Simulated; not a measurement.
Reactions of C4H7ClO (`CC(Cl)C=CO`).

Program: an electronic-structure code. Geometries: PBE0-D4/def2-TZVP. ΔE: electronic, gas phase. CCSD(T)/CBS adds triple-zeta CCSD(T) − MP2 to the extrapolated MP2 energy (def2 sets, frozen cores). This one scheme is used for every species, atoms too. Double bonds are as drawn, so ΔE can hold a change between cis and trans. No spin–orbit coupling; open shells (•) take unrestricted orbitals. Spin–orbit coupling would lower the free atoms: a little for C, Cl, O. Each species was taken in one conformer, which may not be the lowest.

Question: Order these by ΔE at CCSD(T)/CBS, lowest first. (Estimate.)
A. `CC(Cl)/C=C/O` → `C/C(O)=C/CCl`
B. `CC(Cl)/C=C/O` + CH₃OH → `CO/C=C/O` + `CCCl`
C. `CC(Cl)/C=C/O` + `C=O` → `O=C/C=C\O` + `CCCl`
D. `CC(Cl)/C=C/O` + H₂ → `C=CC(C)Cl` + H₂O
E. `CC(Cl)/C=C/O` → 4 C• + Cl• + 7 H• + O•

Answer: D (-0.94 eV), C (-0.80 eV), A (-0.12 eV), B (+0.49 eV), E (+53.67 eV).

Largest T1 diagnostic: 0.018, for `O=C/C=C\O`.

Wall times of runs on species here: PBE0-D4/def2-TZVP vibrational analysis (7 runs), 0.15 s to 2.8 min each. They ran on 2 to 4 threads of Arm Neoverse V1 (where recorded). Some shared hosts; development build.
